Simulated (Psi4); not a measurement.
**AlH2F (SMILES [H][Al]([H])[F]): B3LYP/cc-pVDZ (sweep point 1)**

What is the vertical singlet–triplet gap of AlH2F at B3LYP/cc-pVDZ (sweep point 1)? 

The results are computed with Psi4 1.11.

## 1. The system as given

AlH2F has 4 atoms, charge 0, and is taken as a singlet. As SMILES, `[H][Al]([H])[F]`. The shape comes from GFN2-xTB, which is rough for such elements, and wasn't checked as a minimum.

Bond lengths: Al1–F4 1.642 Å, Al1–H2 1.528 Å, Al1–H3 1.528 Å. Angles: H2–Al1–F4 119.2°, H3–Al1–F4 119.2°, H2–Al1–H3 121.7°.

## 2. The energy at B3LYP/cc-pVDZ (sweep point 1)

The input, calc.in:

```
memory 1600 mb

molecule molecule1 {
  0 1
  Al     0.03703863     0.06175625     0.00177634
  H      2.92323624    -0.03376941     0.02660734
  H     -1.39648871     2.56779765    -0.03669848
  F     -1.56378616    -2.59578450     0.00831479
  units au
  symmetry c1
}

set basis cc-pVDZ
set reference rks
set puream true
set scf_type pk
set dft_radial_points 99
set dft_spherical_points 590

e, wfn = energy("b3lyp", return_wfn=True)
```

On the command line:

```
$ psi4 -i calc.in -o calc.out -n 1
```

calc.out:

```text
[...]
  Running in c1 symmetry.
[...]
  Nuclear repulsion =   50.398213586904838
[...]
  Multiplicity = 1
[...]
  Nalpha       = 12
  Nbeta        = 12
[...]
    Number of basis functions: 42
[...]
   @RKS iter   1:  -343.46210431226120   -4.77654e-01   1.10604e-02 DIIS/ADIIS
[...]
   @RKS iter   7:  -343.54228870869912   -6.10726e-09   1.37803e-07 DIIS
[...]
    Orbital Energies [Eh]
    ---------------------
    Doubly Occupied:
       1A    -56.075653     2A    -24.663540     3A     -4.164726
       4A     -2.721678     5A     -2.716781     6A     -2.713334
       7A     -1.147653     8A     -0.468272     9A     -0.407281
      10A     -0.405890    11A     -0.386613    12A     -0.313485
[...]
  @RKS Final Energy:  -343.54228870869912
   => Energetics <=
    Nuclear Repulsion Energy =             50.3982135869048378
    One-Electron Energy =                -578.2380919330148572
    Two-Electron Energy =                 208.4625320381148583
    DFT Exchange-Correlation Energy =     -24.1649424007039428
    Empirical Dispersion Energy =           0.0000000000000000
    VV10 Nonlocal Energy =                  0.0000000000000000
    Total Energy =                       -343.5422887086990613
[...]
 Multipole Moments:
 ------------------------------------------------------------------------------------
     Multipole            Electronic (a.u.)      Nuclear  (a.u.)        Total (a.u.)
 ------------------------------------------------------------------------------------
 L = 1.  Multiply by 2.5417464519 to convert [e a0] to [Debye]
 Dipole X            :         -1.2649383            1.5211152            0.2561769
 Dipole Y            :         -2.0990401            2.5246823            0.4256422
 Dipole Z            :          0.0115786           -0.0100376            0.0015410
 Magnitude           :                                                    0.4967900
[...]
```

It took 5.4 s on 1 thread of Intel Xeon Platinum 8375C at 2.90GHz (Ice Lake), shared host; peak memory 0.55 GiB.

## 3. The triplet

The input, calc.inp:

```
memory 1.6 GB

molecule geom {
  0 3
  Al     0.03703863     0.06175625     0.00177634
  H      2.92323624    -0.03376941     0.02660734
  H     -1.39648871     2.56779765    -0.03669848
  F     -1.56378616    -2.59578450     0.00831479
  units bohr
  symmetry c1
}

set {
  basis                cc-pVDZ
  reference            uks
  puream               true
  scf_type             pk
  dft_radial_points    99
  dft_spherical_points 590
  maxiter              150
}

energy("b3lyp")
```

On the command line:

```
$ psi4 -n 1 calc.inp calc.out
```

calc.out:

```text
[...]
  Running in c1 symmetry.
[...]
  Nuclear repulsion =   50.398213586904838
[...]
  Multiplicity = 3
[...]
  Nalpha       = 13
  Nbeta        = 11
[...]
    Number of basis functions: 42
[...]
   @UKS iter   1:  -343.26179122561848   -2.77340e-01   1.09592e-02 ADIIS/DIIS
[...]
   @UKS iter  10:  -343.33969072407700   -1.29352e-08   3.70900e-07 DIIS
[...]
   @S^2 Observed:                2.007202008E+00
[...]
    Orbital Energies [Eh]
    ---------------------
    Alpha Occupied:
       1A    -56.082804     2A    -24.679749     3A     -4.175015
       4A     -2.729918     5A     -2.727953     6A     -2.727246
       7A     -1.163295     8A     -0.514361     9A     -0.443622
      10A     -0.440182    11A     -0.419273    12A     -0.403381
      13A     -0.131339
    Alpha Virtual:
      14A     -0.029344    15A      0.011138    16A      0.079685
      17A      0.129515    18A      0.186738    19A      0.196067
      20A      0.204437    21A      0.248073    22A      0.298022
      23A      0.345563    24A      0.365815    25A      0.450408
[...]
  @UKS Final Energy:  -343.33969072407700
   => Energetics <=
    Nuclear Repulsion Energy =             50.3982135869048378
    One-Electron Energy =                -577.6929747453255004
    Two-Electron Energy =                 208.0397191301196926
    DFT Exchange-Correlation Energy =     -24.0846486957760213
    Empirical Dispersion Energy =           0.0000000000000000
    VV10 Nonlocal Energy =                  0.0000000000000000
    Total Energy =                       -343.3396907240770020
[...]
 Multipole Moments:
 ------------------------------------------------------------------------------------
     Multipole            Electronic (a.u.)      Nuclear  (a.u.)        Total (a.u.)
 ------------------------------------------------------------------------------------
 L = 1.  Multiply by 2.5417464519 to convert [e a0] to [Debye]
 Dipole X            :         -1.0793925            1.5211152            0.4417228
 Dipole Y            :         -1.7922206            2.5246823            0.7324617
 Dipole Z            :          0.0019390           -0.0100376           -0.0080986
 Magnitude           :                                                    0.8553857
[...]
```

Run time: 9.6 s. Hardware: 1 thread of Intel Xeon Platinum 8375C at 2.90GHz (Ice Lake), shared host; peak memory 0.55 GiB.

## 4. Outcome

Level: B3LYP/cc-pVDZ (sweep point 1).

```
                                        quantity          value
                           singlet: total energy  -343.54229 Eh
                          singlet: dipole moment         1.26 D
                            singlet: HOMO energy       -8.53 eV
                            singlet: LUMO energy       -1.53 eV
                          singlet: HOMO–LUMO gap        7.00 eV
                           triplet: total energy  -343.33969 Eh
                          triplet: dipole moment         2.17 D
     triplet: HOMO energy (highest over α and β)       -3.57 eV
                                   triplet: ⟨S²⟩          2.007
vertical energy of the triplet above the singlet       5.513 eV
```

What this shows: At this shape the triplet lies 5.51 eV (532 kJ/mol) above the singlet.
